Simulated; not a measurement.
Program: an electronic-structure code.

The input (input.yaml):

```yaml
crystal:
  periodic: [false, false, false]
  atoms:
    - { symbol: B, position_ang: [0.16922, -0.693751, -0.023652] }
    - { symbol: Cl, position_ang: [0.011792, -0.315988, 1.686552] }
    - { symbol: C, position_ang: [1.484795, -0.419651, -0.802557] }
    - { symbol: H, position_ang: [1.770538, -1.307575, -1.393096] }
    - { symbol: H, position_ang: [1.272922, 0.366894, -1.551962] }
    - { symbol: H, position_ang: [2.332639, -0.095132, -0.183286] }
    - { symbol: H, position_ang: [-0.814306, -1.157479, -0.54885] }
    - { symbol: H, position_ang: [-0.349365, 3.510959, 1.152274] }
    - { symbol: H, position_ang: [-0.277337, 2.781823, 1.360077] }
basis:
  gaussian: { orbitals: def2-SVP }
hamiltonian:
  xc: pbe0
neb:
  order_check: false
  images: 5
  f_tol: 0.2
  max_iterations: 8
  final_atoms:
    - { symbol: B, position_ang: [0.16922, -0.693751, -0.023652] }
    - { symbol: Cl, position_ang: [0.011792, -0.315988, 1.686552] }
    - { symbol: C, position_ang: [1.484795, -0.419651, -0.802557] }
    - { symbol: H, position_ang: [1.770538, -1.307575, -1.393096] }
    - { symbol: H, position_ang: [1.272922, 0.366894, -1.551962] }
    - { symbol: H, position_ang: [2.332639, -0.095132, -0.183286] }
    - { symbol: H, position_ang: [-0.814306, -1.157479, -0.54885] }
    - { symbol: H, position_ang: [-0.349365, 3.510959, 1.152274] }
    - { symbol: H, position_ang: [-0.277337, 2.781823, 1.360077] }
  initial_path: idpp
```

Run as:

```bash
$ dft run input.yaml --threads 1 --pin off --max-ram 2048MiB --backend cpu --events-out ev --progress --plain --runs-dir out
```

**Question.** Does this input run?

**Answer.** The program refused the input.

```
Error: invalid value for `neb.final_atoms`: is identical to crystal.atoms — the two endpoints must differ for a path to exist
```

Run time: the PBE0/def2-SVP path search behind this (9 atoms in its input) lasted 0.02 s of wall time on one thread of Arm Neoverse V2. The host was shared, and the program was a development build.
